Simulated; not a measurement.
Input (revPBE/def2-TZVPD):

Input:
```yaml
crystal:
  periodic: [false, false, false]
  atoms:
    - {symbol: Na, position_ang: [-0.00000000, -0.00000000, -1.52231061]}
    - {symbol: Cl, position_ang: [0.00000000, 0.00000000, 0.98502451]}
basis:
  gaussian:
    orbitals: def2-TZVPD
hamiltonian:
  xc: {name: revPBE}
total_charge: -1
magnetization: {spin_polarized: true, initial_magnetization: 1}
output: {forces: true}
```

Output:

```
Functional definition: revPBE
integrals: 0.02 GiB planned
598 factors; their error is unknown
mean field: 0.21 GiB planned
mean field evaluation 1: about -16907.4411 eV, gradient 5.8e1 eV
mean field evaluation 2: about -16888.6148 eV, gradient 9.1e1 eV
mean field evaluation 4: about -16938.4837 eV, gradient 2.1e0 eV
mean field evaluation 8: about -16938.5448 eV, gradient 7.5e-2 eV
mean field evaluation 16: about -16938.5448 eV, gradient 6.5e-6 eV
mean field evaluation 32: about -16937.6137 eV, gradient 1.3e-1 eV
mean field evaluation 64: about -16937.7182 eV, gradient 1.5e0 eV
mean field -16938.54480984 eV, -622.4800404035 hartree, gradient 6.5e-6 eV, S^2 0.750064; 7 other end points of the search recorded, 0 dependent functions left out
the calculation of the forces begins
reference -16938.54488411 eV, -622.4800431331 hartree; 15, 14 occupied and 66, 67 virtual orbitals, 598 factors
Total energy: -16938.54488411 eV, -622.4800431331 hartree
Atom 0 at    -0.000000    -0.000000    -1.522311 Å, force    -0.000000     0.000000    -0.142703 eV/Å
Atom 1 at     0.000000     0.000000     0.985025 Å, force     0.000000    -0.000000     0.142703 eV/Å
Dipole moment:    -0.000000     0.000000     0.882288 e Å
```
